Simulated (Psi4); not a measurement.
# SiH2O (oxosilane): CCSD(T)/cc-pCVDZ

What is the vertical ionisation energy of SiH2O (oxosilane) at CCSD(T)/cc-pCVDZ? 

The calculation is run with Psi4 1.11.

### 1 The structure to begin with

The species is SiH2O (4 atoms), meant as a singlet with charge 0. SMILES: `O=[SiH2]`. Geometry: relaxed at PBE0-D4/def2-TZVP.

Bond lengths: O1–Si2 1.516 Å, Si2–H3 1.485 Å, Si2–H4 1.486 Å. Angles: O1–Si2–H3 124.0°, O1–Si2–H4 124.0°, H3–Si2–H4 111.9°.

### 2 A single-point energy at CCSD(T)/cc-pCVDZ

Contents of run.py:

```python
import psi4

psi4.set_memory('1600 MB')
psi4.set_num_threads(1)
psi4.set_output_file('h2osi.out', False)

mol = psi4.geometry("""
0 1
O     -0.53517044     0.78140175     2.77695254
Si    -0.01266117     0.01851932     0.06595144
H      0.83129052    -2.54357136    -0.71091497
H     -0.28345892     1.74365030    -2.13217799
units au
symmetry c1
""")

psi4.set_options({
    'basis': 'cc-pCVDZ',
    'puream': True,
    'scf_type': 'pk',
    'num_frozen_docc': 6,
})

E, wfn = psi4.energy("ccsd(t)", return_wfn=True)
print(f'total energy {E:.8f} hartree = {E * 27.211386:.5f} eV')
```

Started as:

```sh
python run.py
```

h2osi.out:

```text
[...]
  Running in c1 symmetry.
[...]
  Nuclear repulsion =   52.484790023665980
[...]
  Multiplicity = 1
[...]
  Nalpha       = 12
  Nbeta        = 12
[...]
    Number of basis functions: 55
[...]
   @RHF iter   1:  -364.77582416747208   -6.83785e-01   1.06435e-02 ADIIS/DIIS
[...]
   @RHF iter  12:  -364.92806152877682   -8.52651e-13   1.35710e-09 DIIS
[...]
    Orbital Energies [Eh]
    ---------------------
    Doubly Occupied:
       1A    -68.840517     2A    -20.513359     3A     -6.187351
       4A     -4.294025     5A     -4.293566     6A     -4.291335
       7A     -1.249194     8A     -0.701260     9A     -0.549348
      10A     -0.520282    11A     -0.449352    12A     -0.436820
[...]
  @RHF Final Energy:  -364.92806152877682
   => Energetics <=
    Nuclear Repulsion Energy =             52.4847900236659797
    One-Electron Energy =                -610.1728855853228879
    Two-Electron Energy =                 192.7600340328800996
    Total Energy =                       -364.9280615287768796
[...]
 Multipole Moments:
 ------------------------------------------------------------------------------------
     Multipole            Electronic (a.u.)      Nuclear  (a.u.)        Total (a.u.)
 ------------------------------------------------------------------------------------
 L = 1.  Multiply by 2.5417464519 to convert [e a0] to [Debye]
 Dipole X            :         -0.1561332            0.4532372            0.2971040
 Dipole Y            :          0.2280297           -0.6618064           -0.4337766
 Dipole Z            :          0.8109332           -2.3521705           -1.5412374
 Magnitude           :                                                    1.6284488
[...]
      * MP2 total energy                      = -365.221846015237361
[...]
      * CCSD total energy                     = -365.235508504064967
[...]
      * CCSD(T) total energy                  = -365.245424712572515
```

On the terminal:

```text
total energy -365.24542471 hartree = -9938.83424 eV
```

Wall time 12 s (1 thread of Intel Xeon Platinum 8488C (Sapphire Rapids), shared host); peak memory 0.3 GiB.

### 3 The doublet cation, same level

Contents of h2osi.py:

```python
import psi4

psi4.set_memory('1600 MB')
psi4.set_num_threads(1)
psi4.core.set_output_file('output.dat', False)

geom = psi4.geometry("""
1 2
O     -0.53517044     0.78140175     2.77695254
Si    -0.01266117     0.01851932     0.06595144
H      0.83129052    -2.54357136    -0.71091497
H     -0.28345892     1.74365030    -2.13217799
units au
symmetry c1
""")

psi4.set_options({
    'basis': 'cc-pCVDZ',
    'reference': 'uhf',
    'puream': True,
    'scf_type': 'pk',
    'num_frozen_docc': 6,
    'maxiter': 100,
})

E, wfn = psi4.energy('ccsd(t)', return_wfn=True)
print('E =', round(E, 9))
```

Started as:

```sh
python h2osi.py
```

output.dat:

```text
[...]
  Running in c1 symmetry.
[...]
  Nuclear repulsion =   52.484790023665980
[...]
  Multiplicity = 2
[...]
  Nalpha       = 12
  Nbeta        = 11
[...]
    Number of basis functions: 55
[...]
   @UHF iter   1:  -364.32548924187989   -2.33450e-01   1.00509e-02 ADIIS/DIIS
[...]
   @UHF iter  16:  -364.59989275096183   -6.30962e-12   9.44391e-09 DIIS
[...]
   @S^2 Observed:                7.606225383E-01
[...]
    Orbital Energies [Eh]
    ---------------------
    Alpha Occupied:
       1A    -69.148053     2A    -20.939224     3A     -6.495796
       4A     -4.603087     5A     -4.600518     6A     -4.598385
       7A     -1.714046     8A     -1.009004     9A     -0.981833
      10A     -0.885794    11A     -0.882136    12A     -0.771463
    Alpha Virtual:
      13A     -0.210565    14A     -0.115983    15A     -0.053743
      16A     -0.000481    17A      0.115476    18A      0.152950
      19A      0.207144    20A      0.216918    21A      0.261400
      22A      0.330085    23A      0.332807    24A      0.368657
      25A      0.547448    26A      0.691389    27A      0.857333
[...]
  @UHF Final Energy:  -364.59989275096183
   => Energetics <=
    Nuclear Repulsion Energy =             52.4847900236659797
    One-Electron Energy =                -602.1854027980408546
    Two-Electron Energy =                 185.1007200234130607
    Total Energy =                       -364.5998927509618852
  UHF NO Occupations:
  HONO-2 :   10  A 1.9985522
  HONO-1 :   11  A 1.9979669
  HONO-0 :   12  A 1.0000000
  LUNO+0 :   13  A 0.0020331
  LUNO+1 :   14  A 0.0014478
[...]
 Multipole Moments:
 ------------------------------------------------------------------------------------
     Multipole            Electronic (a.u.)      Nuclear  (a.u.)        Total (a.u.)
 ------------------------------------------------------------------------------------
 L = 1.  Multiply by 2.5417464519 to convert [e a0] to [Debye]
 Dipole X            :         -0.2070584            0.4532372            0.2461788
 Dipole Y            :          0.3024069           -0.6618064           -0.3593994
 Dipole Z            :          1.0750563           -2.3521705           -1.2771142
 Magnitude           :                                                    1.3493675
[...]
      * MP2 total energy                      = -364.821379735451842
[...]
      * CCSD total energy                     = -364.852865070958444
[...]
      * CCSD(T) total energy                     = -364.858940946397922
```

On the terminal:

```text
E = -364.858940946
```

It took 19 s on 1 thread of Intel Xeon Platinum 8488C (Sapphire Rapids), shared host; peak memory 0.3 GiB.

### 4 Results

Level: CCSD(T)/cc-pCVDZ, 6 core orbitals frozen.

| quantity | value |
| --- | --- |
| singlet SiH2O: total energy | -365.24542 Eh |
| singlet SiH2O: HOMO energy (Hartree–Fock orbitals) | -11.89 eV |
| singlet SiH2O: LUMO energy (Hartree–Fock orbitals) | 1.41 eV |
| singlet SiH2O: HOMO–LUMO gap (Hartree–Fock orbitals) | 13.30 eV |
| singlet SiH2O: correlation energy (6 core orbitals frozen) | -317.4 mEh |
| singlet SiH2O: (T) correction | -9.92 mEh |
| singlet SiH2O: T1 diagnostic | 0.025 |
| doublet cation: total energy | -364.85894 Eh |
| doublet cation: HOMO energy (Hartree–Fock orbitals) (highest over α and β) | -20.99 eV |
| doublet cation: LUMO energy (Hartree–Fock orbitals) (lowest over α and β) | -6.76 eV |
| doublet cation: correlation energy (6 core orbitals frozen) | -259.0 mEh |
| doublet cation: (T) correction | -6.08 mEh |
| doublet cation: ⟨S²⟩ of the reference determinant | 0.761 |
| doublet cation: T1 diagnostic | 0.048 |
| vertical ionisation energy (to the doublet cation) | 10.517 eV |

In words: Removing an electron at fixed nuclei costs 10.52 eV (243 kcal/mol). The T1 diagnostic (singlet SiH2O) of 0.025 is above the customary mark for such species, so a single reference may not serve. The triples (singlet SiH2O) make up 3.1 % of the correlation energy. The T1 diagnostic (doublet cation) of 0.048 is above the customary mark for such species, so a single reference may not serve. The triples (doublet cation) make up 2.3 % of the correlation energy.
